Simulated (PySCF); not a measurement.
Gas-phase reaction: C4H8 (1-butene) + 2 H2 ⇌ 2 C2H6

Method: PySCF energies (xtb for GFN2) plus ideal-gas RRHO corrections (1 bar). The comparison is the NASA 1993 polynomial table, which mixes measured and estimated data. S°(298 K) at PBE0/def2-TZVP differs from the NASA 1993 table for C4H8 (1-butene) (-15 J/mol/K); whether the harmonic model or the table's entry is off was not settled. † marks an energy on the PBE0/def2-TZVP geometry and frequencies; other levels use their own. MP2 freezes the core. 6-31G* has spherical d functions here. All species are closed-shell singlets. B3LYP is the form with VWN-RPA correlation. MP2 isn't extrapolated to the basis-set limit; its ΔH°(298 K) is -185.6 kJ in def2-SVP and -172.4 kJ in def2-TZVPP. The harmonic model lacks anharmonicity and excited electronic states, which grow with temperature; levels with a mode under 35 cm⁻¹ are left out. Internal rotation in C4H8 (1-butene), C2H6 is treated as a harmonic vibration of one conformer, which makes the entropy rough.

| level | ΔH°(298 K), kJ | minus table | ΔG°(1000 K), kJ |
|---|---|---|---|
| table | -167.2 | - | -40.1 |
| B3LYP/6-31G* | -190.6 | -23.4 | -74.5 |
| BLYP/def2-TZVP† | -160.1 | 7.1 | -45.0 |
| GFN2-xTB | -214.7 | -47.5 | -94.4 |
| M06-2X/def2-TZVP† | -168.8 | -1.6 | -53.7 |
| MP2/def2-TZVPP† | -172.4 | -5.2 | -57.3 |
| PBE/def2-SVP | -186.3 | -19.1 | -70.2 |
| PBE/def2-TZVP† | -175.9 | -8.7 | -60.8 |
| PBE0/def2-QZVP† | -192.9 | -25.7 | -77.8 |
| PBE0/def2-SVP† | -204.1 | -36.9 | -89.0 |
| LDA/def2-TZVP† | -192.8 | -25.6 | -77.7 |
